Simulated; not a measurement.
Pulling on the P1–H2 bond in PH3 (SMILES P) (multiplicity 1 held, fragments rigid). Energies count from the point at 1.419 Å.
Geometry at that point (charge 0, multiplicity 1):
```xyz
4

P     -0.0010     0.0001     0.1282
H     -0.4809     1.0879    -0.6459
H      1.1907    -0.1237    -0.6315
H     -0.6944    -0.9657    -0.6460
```

Restricted levels (R-, RO-) in cc, def2 and unpolarised 6-31G sets keep to the state of the molecule at rest. U- levels take the lowest unrestricted solution at each point, which mixes spins at long bonds. Active spaces are followed from a long bond inwards. Full CI gives the lowest state of the spin. Levels need not reach the same state.

Correlated levels freeze the cores.

Codes used: unnamed code (Gaussian orbitals).

Energies in kJ/mol.

```csv
R (Å),U-MP2/6-31G,R-CCSD(T)/6-31G,R-CCSDT/6-31G,"CASSCF(2,2)/6-31G",FCI/6-31G
1.135,157,161,161,160,161
1.277,36,38,38,38,38
1.419,0,0,0,0,0
1.561,9,5,5,5,5
1.703,39,31,31,31,31
1.915,105,83,83,(withheld),83
2.128,190,137,136,(withheld),136
2.483,245,207,207,(withheld),207
2.838,262,247,249,245,249
3.263,268,266,271,266,271
3.831,270,270,280,274,280
4.540,271,269,282,276,282
```

Problem. Fill in the missing entries.

Solution. 
- 2.128, CASSCF(2,2)/6-31G: 135
- 1.915, CASSCF(2,2)/6-31G: 82
- 2.483, CASSCF(2,2)/6-31G: 204

Doubts at one or more of the structures used: a spin-contaminated determinant (U-MP2/6-31G); a restricted determinant that unrestricted orbitals would lower (R-CCSD(T)/6-31G, R-CCSDT/6-31G); other coupled-cluster roots lie near (R-CCSD(T)/6-31G, R-CCSDT/6-31G); T1 above 0.05 (R-CCSD(T)/6-31G, R-CCSDT/6-31G).

The program is an electronic-structure code.
